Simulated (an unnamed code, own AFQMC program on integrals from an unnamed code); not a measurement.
# Si2H2 (singlet): quantum Monte Carlo beside coupled cluster at scale of all distances = 2.399, cc-pVDZ, part 3 of 3

unnamed code, Gaussian basis, and an in-house AFQMC program on its integrals; all values are calculated; cc-pVDZ, frozen cores. Earlier steps stand in the parts before.

**12. Phaseless AFQMC, CISD trial on UHF**

It reads the integrals that the CCSD(T) run on this determinant wrote.

Started as:

```console
afqmc ham --method phaseless --trial cisd --walkers 60 --populations 1 --least-time 40 --time-step 0.005 --steps-per-block 50 --equilibration-blocks 40 --max-blocks 300 --target-error 0.00076 --factor-cut 1e-05 --start spin_pure --seed 5247 --release-times 0.24,0.51,0.99,1.62,2.4 --release-step 0.03 --release-every 4 --taylor-order 6
```

What it wrote:

```text
orbitals 36  electrons 5 5  factors 198 of 463
reference energy -578.70016312 Eh
CCSD correlation -0.12909788 Eh in 85 cycles, weight of the determinant in the CISD state 0.8779
energy of the start -578.819535 Eh
 block  time / (1/Eh)  mean weight  energy / Eh
     1     0.250  1.0000  -578.821565
     2     0.500  0.9994  -578.823078
     3     0.750  0.9997  -578.824775
     4     1.000  1.0010  -578.826456
     5     1.250  1.0002  -578.827299
     6     1.500  1.0007  -578.827677
     7     1.750  1.0007  -578.829732
     8     2.000  0.9997  -578.832043
     9     2.250  0.9994  -578.833110
    10     2.500  0.9998  -578.833831
    11     2.750  1.0002  -578.836615
    16     4.000  1.0008  -578.843345
    21     5.250  0.9990  -578.835298
    26     6.500  0.9994  -578.833730
    31     7.750  0.9989  -578.832603
    36     9.000  1.0007  -578.834471
    41    10.250  0.9985  -578.834424
    46    11.500  1.0000  -578.838478
    51    12.750  0.9981  -578.831005
    56    14.000  1.0001  -578.829288
    61    15.250  0.9993  -578.832669
    66    16.500  1.0021  -578.833154
    71    17.750  1.0003  -578.833932
    76    19.000  1.0014  -578.835446
    81    20.250  0.9980  -578.840012
    86    21.500  0.9990  -578.828449
    91    22.750  0.9992  -578.832411
    96    24.000  0.9999  -578.832966
   101    25.250  0.9995  -578.834393
   106    26.500  1.0009  -578.831032
   111    27.750  1.0013  -578.835354
   116    29.000  1.0001  -578.832351
   121    30.250  0.9990  -578.834676
   126    31.500  1.0001  -578.834736
   131    32.750  1.0004  -578.833119
   136    34.000  1.0001  -578.830800
   141    35.250  1.0002  -578.830704
   146    36.500  1.0013  -578.831429
   151    37.750  1.0017  -578.833919
   156    39.000  0.9921  -578.842946
   161    40.250  1.0008  -578.839418
   166    41.500  1.0006  -578.832126
   171    42.750  1.0004  -578.833595
   176    44.000  0.9988  -578.834900
   181    45.250  1.0000  -578.834529
   186    46.500  1.0011  -578.832777
   191    47.750  1.0005  -578.832210
   196    49.000  0.9999  -578.831852
blocks merged  error / Eh  count
     1  0.000248  160
     2  0.000308  80
     4  0.000382  40
     8  0.000434  20
    16  0.000453  10
released: time / (1/Eh)  energy / Eh  error  mean overlap
  0.24  -578.833511  0.000395  1.0095
  0.51  -578.834143  0.000398  1.0074
  0.99  -578.834335  0.000520  1.0018
  1.62  -578.834676  0.000466  0.9807
  2.40  -578.834270  0.000658  0.9766
energy -578.833371 +/- 0.000434 Eh
```

Energy -15750.8584 ± 0.0118 eV. Caveats: constraint bias not in the error; other amplitudes.

**13. AFQMC on the ladder**

On the UHF determinant, counted from CCSD(T) (a yardstick, not exact):

| level | energy (eV) | from CCSD(T) (kcal/mol) | statistical error (kcal/mol) |
| --- | --- | --- | --- |
| HF | -15747.2337 | +82.35 |  |
| MP2 | -15749.7017 | +25.44 |  |
| CCSD | -15750.7466 | +1.34 |  |
| CCSD(T) | -15750.8048 | 0.00 |  |
| Phaseless AFQMC, CISD trial, step 0.005, 60 walkers | -15750.8584 | -1.24 | 0.27 |

The functionals' totals stand on their own zeros and serve differences with other points: PBE -15767.419 eV; r2SCAN -15774.041 eV; PBE0 -15768.996 eV; B3LYP -15776.815 eV; wB97M-V -15774.141 eV; B2PLYP -15768.904 eV.

**14. Results**

This closing draws on all 3 parts.

```
                                       quantity                  value
Phaseless AFQMC, CISD trial on UHF from CCSD(T)  -1.24 ± 0.27 kcal/mol
```

On UHF the phaseless walk with the CISD trial lies -1.24 kcal/mol from CCSD(T), 5 times its error bar. Error bars are statistical and leave out the constraint, the time step and what remains of the start.
